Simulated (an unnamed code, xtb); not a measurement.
One start relaxed at several levels (xtb for GFN2-xTB, else the unnamed code in def2-TZVP; correlated levels with the program's default frozen cores; the unnamed code runs restricted): OH2, start shape: linear.

```xyz
3

O      0.0000     0.0000     0.0000
H      0.3080     0.6529     0.6872
H     -0.3080    -0.6529    -0.6872
```
Charge 0, spin multiplicity 1.

The start has about D∞h symmetry, which a relaxation tends to keep; saddle points are then followed down their imaginary modes, and whether a run stops on one can hang on numerical noise. Bonds are judged by distance (1.2 times the sum of covalent radii, 1.32 for bridging hydrogen, 1.5 where pieces are held stiffly; atoms across a flat four-ring of two O, N, S or halogen bridges, and doubly bridged s-block atoms, are not joined).

| level | first stationary point | lowering from it (kcal/mol) | final structure | point group | O–H bonds (Å) | lowest mode (cm⁻¹) | rough cost (core-s, shared machine) |
|---|---|---|---|---|---|---|---|
| GFN2-xTB | saddle of order 2, 1983i, 1983i cm⁻¹ | 31.3 | same bonds, bent, 107° | C2v | 0.959 | 1540 | - |
| HF | saddle of order 2, 1747i, 1747i cm⁻¹ | 32.1 | same bonds, bent, 107° | C2v | 0.942 | 1734 | 2 |
| r2SCAN0 | saddle of order 2, 1624i, 1624i cm⁻¹ | 30.0 | same bonds, bent, 105° | C2v | 0.955 | 1645 | 5 |
| MP2 | saddle of order 2, 1680i, 1680i cm⁻¹ | 31.5 | same bonds, bent, 105° | C2v | 0.962 | 1613 | 3 |
| CCSD(T) | saddle of order 2, 1709i, 1709i cm⁻¹ | 32.4 | same bonds, bent, 105° | C2v | 0.963 | 1630 | 10 |
